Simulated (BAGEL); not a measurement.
# [CHO2]− (SMILES O=C[O-]) at HF/3-21G (density fitting with qzvpp-jkfit)

Aim: the energy change on altering one bond length of [CHO2]− at HF/3-21G (density fitting with qzvpp-jkfit), from 2 runs. 

The results are computed with BAGEL 1.2.2.

2 further runs of the same task are left out: 2 set aside as unsound or not needed.

## (1) Starting point

The species is [CHO2]− (4 atoms), meant as a singlet with charge -1. As SMILES, `O=C[O-]`. The shape is that of a GFN2-xTB optimisation.

Bond lengths: O1–C2 1.230 Å, C2–O3 1.230 Å, C2–H4 1.190 Å. Angles: O1–C2–O3 131.6°, O1–C2–H4 114.2°, O3–C2–H4 114.2°.

## (2) A single-point energy at HF/3-21G (density fitting with qzvpp-jkfit)

The input, input.json:

```json
{ "bagel": [

{
  "title": "molecule",
  "basis": "3-21g",
  "df_basis": "qzvpp-jkfit",
  "angstrom": true,
  "geometry": [
    { "atom": "O", "xyz": [   -1.175990,    0.014290,    0.420220 ] },
    { "atom": "C", "xyz": [   -0.016140,   -0.039450,    0.015480 ] },
    { "atom": "O", "xyz": [    0.782030,   -0.972240,   -0.052910 ] },
    { "atom": "H", "xyz": [    0.410090,    0.997400,   -0.382790 ] }
  ]
},
{ "title": "hf", "charge": -1 },
{ "title": "print", "file": "orbitals.molden", "orbitals": true }

]}
```

Started as:

```bash
$ BAGEL_NUM_THREADS=1 BAGEL input.json > input.out
```

Log:

```text
* using 1 threads per process

  ===============================================================
  ===============================================================

  *** Geometry ***

  { "atom" : "O", "xyz" : [     -2.222299,      0.027004,      0.794101 ] },
  { "atom" : "C", "xyz" : [     -0.030500,     -0.074550,      0.029253 ] },
  { "atom" : "O", "xyz" : [      1.477823,     -1.837267,     -0.099985 ] },
  { "atom" : "H", "xyz" : [      0.774958,      1.884813,     -0.723368 ] },

  Number of auxiliary basis functions:      247

  Since a DF basis is specified, we compute 2- and 3-index integrals:
    o Being stored without compression. Storage requirement is 0.002 GB

  Number of basis functions:       29
  Number of electrons      :       23

    * METHOD: MOLECULE                             0.05

  *** RHF ***

  === Nuclear Repulsion ===
    63.2512556005

      * DIIS with orbital gradients will be used.

  === RHF iteration (3-21g) ===
      0       -186.91771606          0.05359294           0.00
      1       -187.03686853          0.03418284           0.00
      2       -187.10132225          0.00208915           0.00
      3       -187.10188848          0.00058175           0.00
      4       -187.10193369          0.00016117           0.00
      5       -187.10193883          0.00002855           0.00
      6       -187.10193898          0.00000766           0.00
      7       -187.10193899          0.00000157           0.00
      8       -187.10193899          0.00000088           0.00
      9       -187.10193899          0.00000021           0.00
     10       -187.10193899          0.00000007           0.00
     11       -187.10193899          0.00000001           0.00
    * SCF iteration converged.

    * Permanent dipole moment:
           (   -0.154987,    -0.376387,     0.143845) a.u.

    * METHOD: HF                                   0.10

    * METHOD: PRINT                                0.00

  ===============================================================
```

Run time: 0.38 s. Hardware: 1 thread of Intel Xeon Platinum 8259CL at 2.50GHz (Skylake/Cascade Lake), shared host; peak memory 0.081 GiB.

## (3) The distorted shape, same level

The input, job.json:

```json
{ "bagel": [

{
  "title": "molecule",
  "basis": "3-21g",
  "df_basis": "qzvpp-jkfit",
  "angstrom": true,
  "geometry": [
    { "atom": "O", "xyz": [      -1.350007,       0.022353,       0.480945 ] },
    { "atom": "C", "xyz": [      -0.016140,      -0.039450,       0.015480 ] },
    { "atom": "O", "xyz": [       0.782030,      -0.972240,      -0.052910 ] },
    { "atom": "H", "xyz": [       0.410090,       0.997400,      -0.382790 ] }
  ]
},

{
  "title": "hf",
  "charge": -1
},

{
  "title": "print",
  "file": "orbitals.molden",
  "orbitals": true
}

]}
```

Started as:

```bash
$ BAGEL_NUM_THREADS=1 BAGEL job.json > job.out
```

Log:

```text
* using 1 threads per process

  ===============================================================
  ===============================================================

  *** Geometry ***

  { "atom" : "O", "xyz" : [     -2.551143,      0.042241,      0.908854 ] },
  { "atom" : "C", "xyz" : [     -0.030500,     -0.074550,      0.029253 ] },
  { "atom" : "O", "xyz" : [      1.477823,     -1.837267,     -0.099985 ] },
  { "atom" : "H", "xyz" : [      0.774958,      1.884813,     -0.723368 ] },

  Number of auxiliary basis functions:      247

  Since a DF basis is specified, we compute 2- and 3-index integrals:
    o Being stored without compression. Storage requirement is 0.002 GB

  Number of basis functions:       29
  Number of electrons      :       23

    * METHOD: MOLECULE                             0.05

  *** RHF ***

  === Nuclear Repulsion ===
    59.3451666853

      * DIIS with orbital gradients will be used.

  === RHF iteration (3-21g) ===
      0       -186.85608059          0.05863375           0.00
      1       -186.96844536          0.04304267           0.00
      2       -187.07543578          0.00373229           0.00
      3       -187.07664132          0.00199394           0.00
      4       -187.07703606          0.00065541           0.00
      5       -187.07709694          0.00024578           0.00
      6       -187.07711262          0.00011612           0.00
      7       -187.07711673          0.00002537           0.00
      8       -187.07711694          0.00000880           0.00
      9       -187.07711696          0.00000344           0.00
     10       -187.07711696          0.00000122           0.00
     11       -187.07711696          0.00000039           0.00
     12       -187.07711696          0.00000016           0.00
     13       -187.07711696          0.00000008           0.00
     14       -187.07711696          0.00000002           0.00
     15       -187.07711696          0.00000001           0.00
    * SCF iteration converged.

    * Permanent dipole moment:
           (   -0.530059,    -0.350631,     0.272932) a.u.

    * METHOD: HF                                   0.11

    * METHOD: PRINT                                0.00

  ===============================================================
```

Wall time 0.38 s (1 thread of Intel Xeon Platinum 8259CL at 2.50GHz (Skylake/Cascade Lake), shared host); peak memory 0.081 GiB.

## (4) Results

At HF/3-21G (density fitting with qzvpp-jkfit):

| quantity | value |
| --- | --- |
| first shape: total energy | -187.10194 Eh |
| first shape: HOMO energy | -3.53 eV |
| first shape: LUMO energy | 13.58 eV |
| first shape: HOMO–LUMO gap (to an unbound level, set by the basis) | 17.11 eV |
| distorted shape: total energy | -187.07712 Eh |
| distorted shape: HOMO energy | -3.20 eV |
| distorted shape: LUMO energy | 12.28 eV |
| distorted shape: HOMO–LUMO gap (to an unbound level, set by the basis) | 15.49 eV |
| energy change with the O1–C2 bond stretched from 1.230 to 1.414 Å | 0.675 eV |

In words: With the O1–C2 bond stretched from 1.230 to 1.414 Å the energy rises by 0.68 eV (65.2 kJ/mol). The first shape isn't relaxed at this level, so the change isn't measured from a minimum.
